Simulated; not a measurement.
**2H-SiC: enthalpy of formation by level of theory**

No measured value is used here.

```json
[
 {"level (code)": "LDA", "value (eV/atom)": "-0.283"},
 {"level (code)": "PBE", "value (eV/atom)": "-0.201"},
 {"level (code)": "PBEsol", "value (eV/atom)": "-0.260"},
 {"level (code)": "PBE-D3(BJ)", "value (eV/atom)": "-0.274"},
 {"level (code)": "PBE-D4", "value (eV/atom)": "-0.283"},
 {"level (code)": "rVV10", "value (eV/atom)": "-0.185"},
 {"level (code)": "r²SCAN", "value (eV/atom)": "?"},
 {"level (code)": "HSE06", "value (eV/atom)": "-0.276"},
 {"level (code)": "PBE0", "value (eV/atom)": "-0.281"},
 {"level (code)": "r²SCAN0", "value (eV/atom)": "?"},
 {"level (code)": "r²SCANh", "value (eV/atom)": "?"}
]
```

### Question
What belongs in the gaps?

### Answer

- r²SCAN, value (eV/atom): -0.296
- r²SCAN0, value (eV/atom): -0.340
- r²SCANh, value (eV/atom): -0.314

The elements are diamond-structure silicon and graphite. SiC and silicon have gaps, but graphite is a semimetal, for which exact exchange is sensitive to the k mesh and can open a false gap. Each level is taken at its own relaxed cell. Cutoffs differ between the levels. The program's density-functional and Hartree–Fock values are scalar-relativistic unless marked +SOC, with PAW data made under PBE.
